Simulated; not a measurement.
Stretching the Si1–O2 bond in SiO (multiplicity 1 held). Energies count from the point at 1.513 Å.


Restricted levels (R-, RO-) in cc, def2 and unpolarised 6-31G sets keep to the state of the molecule at rest. Unrestricted levels (U-) break spin symmetry where that is lower. Curves can end on different states.

Correlated levels freeze the cores.

Codes used: the program. Values without a source in brackets are computed.

One of these levels gives 191.27 kcal/mol for the energy at R = 6.053 Å. Which?
A) R-HF/cc-pV(T+d)Z
B) U-SCS-MP2/cc-pV(T+d)Z
C) R-r2SCAN/cc-pV(T+d)Z

B, U-SCS-MP2/cc-pV(T+d)Z. The others give 228.21 (R-HF/cc-pV(T+d)Z), 265.27 (R-r2SCAN/cc-pV(T+d)Z)

Doubts at one or more of the structures used: a restricted determinant that unrestricted orbitals would lower (R-HF/cc-pV(T+d)Z, R-r2SCAN/cc-pV(T+d)Z); a spin-contaminated determinant (U-SCS-MP2/cc-pV(T+d)Z).
